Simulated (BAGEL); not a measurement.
# C2Cl2O2 (oxalyl chloride): RI-MP2/cc-pVDZ (density fitting with cc-pvqz-jkfit)

Aim: the energy change on altering one bond length of C2Cl2O2 (oxalyl chloride) at RI-MP2/cc-pVDZ (density fitting with cc-pvqz-jkfit), from 2 runs. 

The calculation is run with BAGEL 1.2.2.

### 1 The structure to begin with

C2Cl2O2: 6 atoms, total charge 0, spin state singlet. As SMILES, `O=C(Cl)C(=O)Cl`. The coordinates come from a PBE0-D4/def2-TZVP relaxation. This is one conformer, not always the lowest.

Bond lengths: O1–C2 1.178 Å, C2–Cl3 1.739 Å, C2–C4 1.549 Å, C4–O5 1.178 Å, C4–Cl6 1.739 Å. Angles: O1–C2–Cl3 124.1°, O1–C2–C4 124.2°, Cl3–C2–C4 111.7°, C2–C4–O5 124.2°, C2–C4–Cl6 111.7°, O5–C4–Cl6 124.1°.

### 2 The energy at RI-MP2/cc-pVDZ (density fitting with cc-pvqz-jkfit)

input.json reads:

```json
{ "bagel" : [

{
  "title" : "molecule",
  "basis" : "cc-pvdz.json",
  "df_basis" : "cc-pvqz-jkfit",
  "angstrom" : "true",
  "geometry" : [
    { "atom" : "O", "xyz" : [      -0.667520,       0.058180,      -1.601430 ] },
    { "atom" : "C", "xyz" : [      -0.366670,      -0.394680,      -0.556790 ] },
    { "atom" : "Cl", "xyz" : [      -0.691810,      -2.033160,      -0.075020 ] },
    { "atom" : "C", "xyz" : [       0.367830,       0.394310,       0.556280 ] },
    { "atom" : "O", "xyz" : [       0.677270,      -0.061320,       1.597200 ] },
    { "atom" : "Cl", "xyz" : [       0.680910,       2.036670,       0.079750 ] }
  ]
},

{ "title" : "hf" },

{ "title" : "mp2", "ncore" : 14 }

]}
```

The basis set cc-pVDZ is read from a file made from the Basis Set Exchange's data (not shown).

The run is started by

```bash
$ BAGEL_NUM_THREADS=1 BAGEL input.json > input.out
```

Log:

```text
* using 1 threads per process

  ===============================================================
  ===============================================================

  *** Geometry ***

  { "atom" : "O", "xyz" : [     -1.261430,      0.109944,     -3.026264 ] },
  { "atom" : "C", "xyz" : [     -0.692906,     -0.745837,     -1.052181 ] },
  { "atom" : "Cl", "xyz" : [     -1.307331,     -3.842116,     -0.141767 ] },
  { "atom" : "C", "xyz" : [      0.695098,      0.745138,      1.051217 ] },
  { "atom" : "O", "xyz" : [      1.279855,     -0.115878,      3.018271 ] },
  { "atom" : "Cl", "xyz" : [      1.286733,      3.848749,      0.150706 ] },

  Number of auxiliary basis functions:      720

  Since a DF basis is specified, we compute 2- and 3-index integrals:
    o Being stored without compression. Storage requirement is 0.049 GB

  Number of basis functions:       92
  Number of electrons      :       62

    * METHOD: MOLECULE                             0.80

  *** RHF ***

  === Nuclear Repulsion ===
   328.3205724924

      * DIIS with orbital gradients will be used.

  === RHF iteration (cc-pvdz.json) ===
      0      -1144.12396803          0.01987157           0.24
      1      -1144.19558458          0.02014640           0.19
      2      -1144.46066812          0.00151191           0.19
      3      -1144.46528970          0.00049963           0.18
      4      -1144.46594049          0.00023625           0.18
      5      -1144.46612820          0.00008169           0.21
      6      -1144.46614408          0.00002177           0.19
      7      -1144.46614486          0.00000584           0.18
      8      -1144.46614493          0.00000250           0.19
      9      -1144.46614494          0.00000160           0.18
     10      -1144.46614494          0.00000028           0.18
     11      -1144.46614494          0.00000012           0.21
     12      -1144.46614494          0.00000005           0.22
     13      -1144.46614494          0.00000002           0.19
     14      -1144.46614494          0.00000001           0.19
    * SCF iteration converged.

    * Permanent dipole moment:
           (    0.003453,    -0.001114,    -0.001497) a.u.

    * METHOD: HF                                   3.27

  *** RHF ***

  === Nuclear Repulsion ===
   328.3205724924

      * DIIS with orbital gradients will be used.

  === RHF iteration (cc-pvdz.json) ===
      0      -1144.46614494          0.00000000           0.18
    * SCF iteration converged.

    * Permanent dipole moment:
           (    0.003453,    -0.001114,    -0.001497) a.u.

  === DF-MP2 calculation ===

    * freezing 14 orbitals
    * 3-index integral transformation done
    * assembly done

      MP2 correlation energy:   -0.8878251285      0.10

      MP2 total energy:       -1145.3539700705

    * METHOD: MP2                                  0.49

  ===============================================================
```

Run time: 5.1 s. Hardware: 1 thread of Intel Xeon Platinum 8259CL at 2.50GHz (Skylake/Cascade Lake), shared host; peak memory 0.19 GiB.

### 3 The distorted shape, same level

mp2.json reads:

```json
{ "bagel": [

{
  "title": "molecule",
  "basis": "cc-pvdz.json",
  "df_basis": "cc-pvqz-jkfit",
  "angstrom": true,
  "geometry": [
    { "atom": "O", "xyz": [      -0.713936,       0.126524,      -1.757567 ] },
    { "atom": "C", "xyz": [      -0.413086,      -0.326336,      -0.712927 ] },
    { "atom": "Cl", "xyz": [      -0.738226,      -1.964816,      -0.231157 ] },
    { "atom": "C", "xyz": [       0.321414,       0.462654,       0.400143 ] },
    { "atom": "O", "xyz": [       0.677270,      -0.061320,       1.597200 ] },
    { "atom": "Cl", "xyz": [       0.634494,       2.105014,      -0.076387 ] }
  ]
},

{
  "title": "hf"
},

{
  "title": "mp2",
  "ncore": 14
}

]}
```

The basis set cc-pVDZ is read from a file made from the Basis Set Exchange's data (not shown).

The run is started by

```bash
$ BAGEL_NUM_THREADS=1 BAGEL mp2.json > mp2.out
```

Log:

```text
* using 1 threads per process

  ===============================================================
  ===============================================================

  *** Geometry ***

  { "atom" : "O", "xyz" : [     -1.349144,      0.239096,     -3.321320 ] },
  { "atom" : "C", "xyz" : [     -0.780619,     -0.616686,     -1.347237 ] },
  { "atom" : "Cl", "xyz" : [     -1.395045,     -3.712964,     -0.436823 ] },
  { "atom" : "C", "xyz" : [      0.607384,      0.874289,      0.756161 ] },
  { "atom" : "O", "xyz" : [      1.279855,     -0.115878,      3.018271 ] },
  { "atom" : "Cl", "xyz" : [      1.199020,      3.977900,     -0.144351 ] },

  Number of auxiliary basis functions:      720

  Since a DF basis is specified, we compute 2- and 3-index integrals:
    o Being stored without compression. Storage requirement is 0.049 GB

  Number of basis functions:       92
  Number of electrons      :       62

    * METHOD: MOLECULE                             0.77

  *** RHF ***

  === Nuclear Repulsion ===
   322.3668017645

      * DIIS with orbital gradients will be used.

  === RHF iteration (cc-pvdz.json) ===
      0      -1144.00763879          0.02175198           0.22
      1      -1143.95516750          0.02623198           0.19
      2      -1144.40716323          0.00198890           0.19
      3      -1144.41226725          0.00129150           0.20
      4      -1144.41436252          0.00039441           0.19
      5      -1144.41482732          0.00017533           0.25
      6      -1144.41492670          0.00006962           0.20
      7      -1144.41494202          0.00002346           0.19
      8      -1144.41494323          0.00001311           0.19
      9      -1144.41494363          0.00000796           0.19
     10      -1144.41494376          0.00000334           0.19
     11      -1144.41494378          0.00000190           0.19
     12      -1144.41494378          0.00000090           0.20
     13      -1144.41494378          0.00000040           0.19
     14      -1144.41494378          0.00000015           0.19
     15      -1144.41494378          0.00000009           0.19
     16      -1144.41494378          0.00000005           0.19
     17      -1144.41494378          0.00000003           0.19
     18      -1144.41494378          0.00000002           0.19
     19      -1144.41494378          0.00000001           0.19
    * SCF iteration converged.

    * Permanent dipole moment:
           (    0.073258,    -0.189335,     0.294821) a.u.

    * METHOD: HF                                   4.26

  *** RHF ***

  === Nuclear Repulsion ===
   322.3668017645

      * DIIS with orbital gradients will be used.

  === RHF iteration (cc-pvdz.json) ===
      0      -1144.41494378          0.00000001           0.19
    * SCF iteration converged.

    * Permanent dipole moment:
           (    0.073258,    -0.189336,     0.294822) a.u.

  === DF-MP2 calculation ===

    * freezing 14 orbitals
    * 3-index integral transformation done
    * assembly done

      MP2 correlation energy:   -0.9133297404      0.10

      MP2 total energy:       -1145.3282735251

    * METHOD: MP2                                  0.51

  ===============================================================
```

It took 6 s on 1 thread of Intel Xeon Platinum 8259CL at 2.50GHz (Skylake/Cascade Lake), shared host; peak memory 0.19 GiB.

### 4 Results

Level: RI-MP2/cc-pVDZ (density fitting with cc-pvqz-jkfit), 14 core orbitals frozen.

```
                                                         quantity           value
                                        first shape: total energy  -1145.35397 Eh
        first shape: correlation energy (14 core orbitals frozen)      -887.8 mEh
                                    distorted shape: total energy  -1145.32827 Eh
    distorted shape: correlation energy (14 core orbitals frozen)      -913.3 mEh
energy change with the C4–O5 bond stretched from 1.178 to 1.354 Å        0.699 eV
```

What this shows: With the C4–O5 bond stretched from 1.178 to 1.354 Å the energy rises by 0.70 eV (67.5 kJ/mol). The first shape isn't relaxed at this level, so the change isn't measured from a minimum.
